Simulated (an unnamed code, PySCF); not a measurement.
Species: fluorosilane, sum formula SiH3F (charge 0, singlet). SMILES: F[SiH3]
Structure (B3LYP-D3(BJ)/def2-TZVP (unnamed code) minimum search):
```
Si
F 1 1.6061
H 1 1.4771 2 108.27
H 1 1.4771 3 110.64 2 -118.50
H 1 1.4771 3 110.64 4 -122.99
```

Property: vertical ionisation energy (to the doublet state of charge +1; each state is the SCF solution reached for its spin; the molecule has degenerate orbitals, so one determinant may break the symmetry; for the doublet the Hartree-Fock reference is unstable and T1 is 0.030), in eV. Valence correlation only, unless marked. UHF or UKS for open shells. Spin-orbit coupling is left out. Non-relativistic. 

```csv
level,program,vertical ionisation energy (eV)
RI-HF/aug-cc-pV(T+d)Z,unnamed code,12.32
r2SCAN/def2-TZVPD,unnamed code,12.30
CCSD/aug-cc-pV(T+d)Z,unnamed code,12.92
CCSD(T)/aug-cc-pV(D+d)Z,unnamed code,12.76
CCSD(T)/def2-TZVPPD,unnamed code,12.85
CCSD(T)/aug-cc-pV(Q+d)Z,unnamed code,12.90
```

For comparison, minus the highest occupied orbital energy (PySCF): 11.14 eV at M06-2X/def2-TZVPD.
